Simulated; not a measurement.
Basis-set extrapolation for `C=C=CCF` (PBE0-D4/def2-TZVP geometry, frozen core). Multiplicity 1, RHF reference.

|  | def2-TZVPP | def2-QZVPP |
| --- | --- | --- |
| HF | -253.854325 | -253.865424 |
| MP2 correlation | -0.884594 | -0.949869 |
| CCSD(T) correlation | -0.955734 | not run |

Energies in hartree. Use E(X) = E(∞) + A·exp(−7.88·√X) for Hartree–Fock and E(X) = E(∞) + B·X^(−2.97) for correlation, with X = 3 and 4, and add CCSD(T) minus MP2 of the smaller set to the MP2 limit.

What is the CCSD(T) energy at the basis-set limit?

HF limit: -253.865424 + (-0.011099) × 0.13774 = -253.86695. MP2 limit: -0.949869 + (-0.065275) × 0.74074 = -0.99822. Higher-order term: -0.955734 − (-0.884594) = -0.07114. Total: -254.93631 hartree, 3.44 eV below CCSD(T)/def2-TZVPP.

Wall-clock times of runs on this molecule (10 atoms): PBE0-D4/def2-TZVPP single point, 2 s; PBE0-D4/def2-TZVP vibrational analysis, 1.7 min. They ran on 4 threads (processor not recorded). The program was a development build.
